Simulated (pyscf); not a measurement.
cyclic C₃H₂O (SMILES O=c1cc1) → HC≡C–CH=O, a rearrangement (singlet surface; C–C, C–H broken, C–H formed). Structures and frequencies: ωB97X-D3(BJ)/def2-SVP in PySCF. MP2 and CC: frozen core, UHF for open shells. ΔMP2 is the change of the MP2 total energy from the triple- to the quadruple-zeta basis. Energies in kcal/mol from the reactant's lowest minimum found.

Small-basis levels: PySCF, no dispersion term, spherical d functions. AM1 to PM7: differences of heats of formation from MOPAC. GFN2-xTB: tblite. Cost: rough CPU time at the saddle relative to B3LYP/6-31G*, from one job on a shared machine.

| level | barrier | reaction energy | cost |
|---|---|---|---|
| HF/STO-3G | 92.0 | -15.0 | 0.05 |
| HF/3-21G | 68.4 | -16.9 | 0.07 |
| HF/6-31G* | 73.8 | -3.9 | 0.09 |
| SVWN5/6-31G* | 61.2 | +7.4 | 1 |
| B3LYP/STO-3G | 75.9 | -7.4 | 0.6 |
| B3LYP/LANL2DZ | 60.1 | -12.2 | 0.8 |
| B3LYP/6-31G* | 61.0 | -1.8 | 1 |
| B3LYP/6-311+G** | ? | -4.8 | 2 |
| B3LYP/def2-SVP | 58.7 | -1.9 | 1 |
| GFN2-xTB | ? | -1.3 | – |
| PM3 | 71.0 | -20.7 | – |
| PM6 | 63.9 | -5.0 | – |
| CCSD(T)/def2-TZVPP + ΔMP2(QZVPP) | ? | -6.4 | – |

Problem. Some entries are withheld; supply them.

Solution. 
- B3LYP/6-311+G**, barrier: 56.9
- GFN2-xTB, barrier: 49.8
- CCSD(T)/def2-TZVPP + ΔMP2(QZVPP), barrier: 62.1

Against the last row the barrier runs from -12.3 (GFN2-xTB) to +29.9 kcal/mol (HF/STO-3G). CCSD(T)/def2-TZVPP + ΔMP2(QZVPP) has limits of its own. One saddle was located; it need not be the lowest between these sides. The CCSD(T) − MP2 part came from the unnamed code, without density fitting, on the same reference.
